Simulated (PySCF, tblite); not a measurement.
# C2H4O: Lewis adducts, NMR shifts, part 3 of 3

tblite 0.8.0 and PySCF 2.14.0. Atoms count from 0.

### 22 NMR shifts (C2H5O−): GIAO PBE0/pcSseg-1

The job: settings as JSON, then the geometry in Å.

```
{"job": {"kind": "nmr", "xc": "PBE0", "basis": "pcSseg-1", "pop": false}, "charge": -1, "multiplicity": 1}
C     -0.437112    -0.128892    -0.573751
C      0.749249     0.216375     0.365174
O      1.286134    -0.818614     0.986107
H     -0.854893     0.769963    -1.075220
H     -1.241888    -0.618827     0.003931
H     -0.106435    -0.845489    -1.347320
H      0.330375     1.034459     1.053651
H      1.468906     0.811383    -0.302773
```

Method: GIAO PBE0/pcSseg-1 NMR shielding, non-relativistic, gas phase.

The program printed:

```text
coarse grid: 6360 points
cycle   1  E = -153.9807457065  dE =  2.023e-01  |g| = 9.648e-01  |ddm| = 2.245e+00
cycle   2  E = -151.7217820256  dE =  2.259e+00  |g| = 2.847e+00  |ddm| = 1.433e+01
cycle   3  E = -154.1629065031  dE = -2.441e+00  |g| = 2.788e-01  |ddm| = 1.383e+01
cycle   4  E = -154.1764800090  dE = -1.357e-02  |g| = 1.848e-01  |ddm| = 5.894e-01
cycle   5  E = -154.1848792741  dE = -8.399e-03  |g| = 2.328e-02  |ddm| = 1.806e-01
cycle   6  E = -154.1850020711  dE = -1.228e-04  |g| = 7.651e-03  |ddm| = 3.449e-02
cycle   7  E = -154.1850132415  dE = -1.117e-05  |g| = 2.350e-03  |ddm| = 6.733e-03
cycle   8  E = -154.1850146231  dE = -1.382e-06  |g| = 3.176e-04  |ddm| = 3.244e-03
final grid: 60488 points
cycle   9  E = -154.2135383630  dE = -4.494e-06  |g| = 8.954e-03  |ddm| = 1.384e-02
cycle  10  E = -154.2135096706  dE =  2.869e-05  |g| = 1.524e-02  |ddm| = 2.525e-02
cycle  11  E = -154.2135530875  dE = -4.342e-05  |g| = 1.175e-03  |ddm| = 1.973e-02
cycle  12  E = -154.2135534051  dE = -3.176e-07  |g| = 1.402e-04  |ddm| = 1.977e-03
cycle  13  E = -154.2135534097  dE = -4.571e-09  |g| = 1.554e-05  |ddm| = 2.238e-04
cycle  14  E = -154.2135534097  dE = -6.708e-11  |g| = 7.865e-06  |ddm| = 4.745e-05
converged SCF energy = -154.2135534097

GIAO shielding tensors (ppm)
atom      isotropic    diamagn.    paramagn.     s11        s22        s33       span
  0 C      151.369     249.616     -98.247    132.554    139.961    181.592     49.038
  1 C      105.888     232.680    -126.792     72.865     79.035    165.763     92.898
  2 O      177.579     399.608    -222.029     44.018    222.244    266.474    222.456
  3 H       30.521      31.109      -0.587     28.026     28.343     35.195      7.168
  4 H       30.728      31.124      -0.396     28.160     29.697     34.328      6.168
  5 H       30.736      30.962      -0.226     28.171     29.707     34.330      6.158
  6 H       25.617      27.307      -1.690     20.661     24.922     31.268     10.607
  7 H       25.621      27.131      -1.510     20.657     24.929     31.277     10.620
```

Wall time 2.2 s (1 thread of Arm Neoverse V1, shared host).

No reference compound was run at this level, so shieldings alone are listed. Atoms listed in one row are averaged.

```
     atoms                         environment  σ (ppm)
        C1                 sp3 CH2 bonded to O    105.9
        C0                       methyl carbon    151.4
    H6, H7  hydrogen on an sp3 CH2 bonded to O    25.62
H3, H4, H5         hydrogen on a methyl carbon    30.66
        O2                  oxygen bonded to C    177.6
```

### 23 Spectra of the species

The job: settings as JSON, then the geometry in Å.

```
{"job": {"kind": "la", "atoms": [1], "partners": ["H-", "F-"], "geom": {"xc": "PBE0", "basis": "ma-def2-SVP", "d3": "d3bj", "grid": 1}, "hess": 1, "level": {"xc": "wB97X", "basis": "ma-def2-TZVP", "d3": "d3bj", "solvents": ["dichloromethane"]}, "spectra": true}, "charge": 0, "multiplicity": 1}
C     -0.622901    -0.043297    -0.170101
C      0.826626     0.029337     0.193448
O      1.636861    -0.830947    -0.032790
H     -0.878286     0.804738    -0.826927
H     -1.236239     0.068594     0.739246
H     -0.858627    -0.991784    -0.670154
H      1.139566     0.972831     0.713549
```

The program printed:

```text
nmr CC=O +0: GIAO PBE0/pcSseg-1 NMR shielding, non-relativistic, gas phase
nmr CC[O-] -1: GIAO PBE0/pcSseg-1 NMR shielding, non-relativistic, gas phase
```

Run time: 4 s. Hardware: 1 thread of Arm Neoverse V1, shared host.

This step only lists the spectra that were run on the species above.

### 24 Single point (C₂H₅O−): wB97X-D3(BJ)/def2-SVP

Geometry: PBE0-D3(BJ)/ma-def2-SVP.

The job: settings as JSON, then the geometry in Å.

```
{"job": {"kind": "sp", "xc": "wB97X", "basis": "def2-SVP", "d3": "d3bj", "grid": 2}, "charge": -1, "multiplicity": 1}
C     -0.437112    -0.128892    -0.573751
C      0.749249     0.216375     0.365174
O      1.286134    -0.818614     0.986107
H     -0.854893     0.769963    -1.075220
H     -1.241888    -0.618827     0.003931
H     -0.106435    -0.845489    -1.347320
H      0.330375     1.034459     1.053651
H      1.468906     0.811383    -0.302773
```

The program printed:

```text
coarse grid: 6360 points
cycle   1  E = -154.1251124583  dE =  2.039e-01  |g| = 9.324e-01  |ddm| = 2.593e+00
cycle   2  E = -153.9679803010  dE =  1.571e-01  |g| = 1.307e+00  |ddm| = 5.312e+00
cycle   3  E = -154.3104310856  dE = -3.425e-01  |g| = 7.262e-02  |ddm| = 3.859e+00
cycle   4  E = -154.3116876730  dE = -1.257e-03  |g| = 3.107e-02  |ddm| = 1.377e-01
cycle   5  E = -154.3119777304  dE = -2.901e-04  |g| = 5.924e-03  |ddm| = 4.917e-02
cycle   6  E = -154.3119963198  dE = -1.859e-05  |g| = 1.259e-03  |ddm| = 3.268e-02
cycle   7  E = -154.3119981242  dE = -1.804e-06  |g| = 4.696e-04  |ddm| = 1.178e-02
final grid: 60488 points
cycle   8  E = -154.3403669448  dE = -9.947e-06  |g| = 4.646e-03  |ddm| = 1.436e-02
cycle   9  E = -154.3403656892  dE =  1.256e-06  |g| = 5.502e-03  |ddm| = 1.138e-02
cycle  10  E = -154.3403712250  dE = -5.536e-06  |g| = 1.623e-04  |ddm| = 6.753e-03
cycle  11  E = -154.3403712469  dE = -2.188e-08  |g| = 8.160e-05  |ddm| = 1.020e-03
cycle  12  E = -154.3403712503  dE = -3.468e-09  |g| = 2.589e-05  |ddm| = 3.553e-04
converged SCF energy = -154.3403712503
```

Wall time 1 s (1 thread of Arm Neoverse V1, shared host).

Energy -154.340371 Eh. This run belongs to a set with a faulty input, which the set's summary names.

### 25 Single point (H−): wB97X-D3(BJ)/def2-SVP

Geometry: atom.

The job: settings as JSON, then the geometry in Å.

```
{"job": {"kind": "sp", "xc": "wB97X", "basis": "def2-SVP", "d3": "d3bj", "grid": 2}, "charge": -1, "multiplicity": 1}
H      0.000000     0.000000     0.000000
```

The program printed:

```text
coarse grid: 624 points
cycle   1  E = -0.4583427066  dE = -7.875e-02  |g| = 2.493e-01  |ddm| = 6.805e-01
cycle   2  E = -0.4923542331  dE = -3.401e-02  |g| = 1.937e-03  |ddm| = 5.426e-01
cycle   3  E = -0.4923563349  dE = -2.102e-06  |g| = 5.717e-05  |ddm| = 4.461e-03
final grid: 5376 points
cycle   4  E = -0.4923587668  dE = -1.054e-08  |g| = 5.213e-06  |ddm| = 3.135e-04
cycle   5  E = -0.4923587668  dE = -1.524e-11  |g| = 1.983e-07  |ddm| = 1.192e-05
converged SCF energy = -0.4923587668
```

Wall time 0.03 s (1 thread of Arm Neoverse V1, shared host).

Energy -0.492359 Eh. This run belongs to a set with a faulty input, which the set's summary names.

### 26 Single point (C2H4FO−): wB97X-D3(BJ)/def2-SVP

Geometry: PBE0-D3(BJ)/ma-def2-SVP.

The job: settings as JSON, then the geometry in Å.

```
{"job": {"kind": "sp", "xc": "wB97X", "basis": "def2-SVP", "d3": "d3bj", "grid": 2}, "charge": -1, "multiplicity": 1}
C     -0.623236    -0.057835    -0.129266
C      0.853564     0.005939     0.284899
O      1.707442    -0.455584    -0.513696
H     -0.772696     0.573848    -1.022417
H     -1.297340     0.285904     0.673218
H     -0.873602    -1.097803    -0.393742
H      1.070694     1.009483     0.762785
F      0.781552    -0.813272     1.661583
```

The program printed:

```text
coarse grid: 6824 points
cycle   1  E = -253.3003880933  dE =  2.519e-01  |g| = 1.041e+00  |ddm| = 2.623e+00
cycle   2  E = -253.2491407770  dE =  5.125e-02  |g| = 1.223e+00  |ddm| = 2.620e+00
cycle   3  E = -253.5072305967  dE = -2.581e-01  |g| = 8.739e-02  |ddm| = 1.447e+00
cycle   4  E = -253.5084704734  dE = -1.240e-03  |g| = 4.340e-02  |ddm| = 1.057e-01
cycle   5  E = -253.5088201148  dE = -3.496e-04  |g| = 1.099e-02  |ddm| = 4.806e-02
cycle   6  E = -253.5088473228  dE = -2.721e-05  |g| = 2.818e-03  |ddm| = 1.640e-02
cycle   7  E = -253.5088499591  dE = -2.636e-06  |g| = 4.079e-04  |ddm| = 6.541e-03
final grid: 66720 points
cycle   8  E = -253.5519339478  dE = -1.088e-05  |g| = 7.178e-03  |ddm| = 1.438e-02
cycle   9  E = -253.5519295957  dE =  4.352e-06  |g| = 8.846e-03  |ddm| = 1.310e-02
cycle  10  E = -253.5519427660  dE = -1.317e-05  |g| = 2.553e-04  |ddm| = 7.443e-03
cycle  11  E = -253.5519427820  dE = -1.609e-08  |g| = 1.572e-04  |ddm| = 4.723e-04
cycle  12  E = -253.5519427875  dE = -5.468e-09  |g| = 3.685e-05  |ddm| = 2.397e-04
converged SCF energy = -253.5519427875
```

Wall time 1.3 s (1 thread of Arm Neoverse V1, shared host).

Energy -253.551943 Eh. This run belongs to a set with a faulty input, which the set's summary names.

### 27 Single point (F−): wB97X-D3(BJ)/def2-SVP

Geometry: atom.

The job: settings as JSON, then the geometry in Å.

```
{"job": {"kind": "sp", "xc": "wB97X", "basis": "def2-SVP", "d3": "d3bj", "grid": 2}, "charge": -1, "multiplicity": 1}
F      0.000000     0.000000     0.000000
```

The program printed:

```text
coarse grid: 1088 points
cycle   1  E = -99.5619619925  dE = -1.355e-01  |g| = 8.816e-01  |ddm| = 4.309e-01
cycle   2  E = -99.5904608324  dE = -2.850e-02  |g| = 7.873e-01  |ddm| = 9.053e-01
cycle   3  E = -99.6808211366  dE = -9.036e-02  |g| = 6.241e-03  |ddm| = 4.142e-01
cycle   4  E = -99.6808269079  dE = -5.771e-06  |g| = 2.139e-04  |ddm| = 3.289e-03
final grid: 11608 points
cycle   5  E = -99.6964909291  dE = -1.618e-06  |g| = 2.908e-03  |ddm| = 3.347e-03
cycle   6  E = -99.6964912492  dE = -3.201e-07  |g| = 2.478e-03  |ddm| = 2.932e-03
cycle   7  E = -99.6964921527  dE = -9.035e-07  |g| = 2.241e-05  |ddm| = 1.330e-03
cycle   8  E = -99.6964921528  dE = -9.663e-11  |g| = 2.949e-07  |ddm| = 2.468e-05
converged SCF energy = -99.6964921528
```

Wall time 0.08 s (1 thread of Arm Neoverse V1, shared host).

Energy -99.696492 Eh. This run belongs to a set with a faulty input, which the set's summary names.

### 28 Lewis adducts: wB97X-D3(BJ)/ma-def2-TZVP

This step combines the energies above: geometries from PBE0-D3(BJ)/ma-def2-SVP, zero-point and thermal terms from PBE0-D3(BJ)/ma-def2-SVP.

The job: settings as JSON, then the geometry in Å.

```
{"job": {"kind": "la", "atoms": [1], "partners": ["H-", "F-"], "geom": {"xc": "PBE0", "basis": "ma-def2-SVP", "d3": "d3bj", "grid": 1}, "hess": 1, "level": {"xc": "wB97X", "basis": "ma-def2-TZVP", "d3": "d3bj", "basis_products": "def2-SVP"}}, "charge": 0, "multiplicity": 1}
C     -0.622901    -0.043297    -0.170101
C      0.826626     0.029337     0.193448
O      1.636861    -0.830947    -0.032790
H     -0.878286     0.804738    -0.826927
H     -1.236239     0.068594     0.739246
H     -0.858627    -0.991784    -0.670154
H      1.139566     0.972831     0.713549
```

Output (the driver's rows laid out field by field):

```text
Lewis adducts, wB97X-D3(BJ)/ma-def2-TZVP // PBE0-D3(BJ)/ma-def2-SVP

row 1
  formula                 C2H5O
  charge                  -1
  multiplicity            1
  smiles                  CC[O-]
  kept                    yes
  pieces                  1
  point_group             Cs
  partner                 H-
  start_atom              1
  bound_to                1 C 1.148
  nearest                 1 C 1.148
  parent_bonds_kept       yes
  electronic              -255.59
  enthalpy                -272.32
  free_energy             -305.22
  partner_charge          -0.04

row 2
  formula                 C2H4FO
  charge                  -1
  multiplicity            1
  smiles                  CC=O.[F-]
  kept                    no
  pieces                  2
  point_group             C1
  partner                 F-
  start_atom              1
  nearest                 1 C 1.604
  parent_bonds_kept       yes
  electronic              -236.06
  enthalpy                -237.25
  free_energy             -273.66
  partner_charge          -0.549
```

Run time: 4.7 s. Hardware: 1 thread of Arm Neoverse V1, shared host.

Diagnosis: the input is at fault (the products take a smaller basis than the parent), so its values are no properties of the molecule.

### 29 What came out

The summary covers parts 1 to 3.

| quantity | value |
| --- | --- |
| strongest single infrared mode (GFN2-xTB) | 1800 cm⁻¹, 301 km/mol |
| zero-point energy (GFN2-xTB) | 34.0 kcal/mol |
| point group | Cs |
| rotational constants (main isotopes) | 57.03, 10.19, 9.14 GHz |
| surface potential, least and greatest | -1.63 V and 1.21 V |
| binding enthalpy (−ΔH), H- (wB97X-D3(BJ)/ma-def2-TZVP) | 137.9 kJ/mol |
| binding enthalpy (−ΔH), F- (wB97X-D3(BJ)/ma-def2-TZVP) | 83.0 kJ/mol |
| shieldings of C, H, O (PBE0/pcSseg-1, a mean where the table joins atoms) | C1 -16.6, C0 150.9, H6 21.5, H3 29.2, O2 -391.8 ppm |
| runs | 0 failed, 1 ended on unsound input |

All 15 modes are real, so the xTB geometry is a minimum. The strongest single mode, at 1800 cm⁻¹, moves mainly C1 and O2. GFN2-xTB is a fitted tight-binding method: band positions and strengths are rough. Its intensities can rank the bands wrongly. Over 2 steps the energy fell by 0.016 eV; of the close pairs, C0–H3 changed most, 1.089 to 1.103 Å (PBE0/ma-def2-SVP). At wB97X-D3(BJ)/ma-def2-TZVP the binding enthalpy (−ΔH) runs from 83.0 kJ/mol (F-) to 137.9 kJ/mol (H-). At PBE0/pcSseg-1: The widest tensor belongs to O2: span 1372 ppm, with a paramagnetic part of -790 ppm.
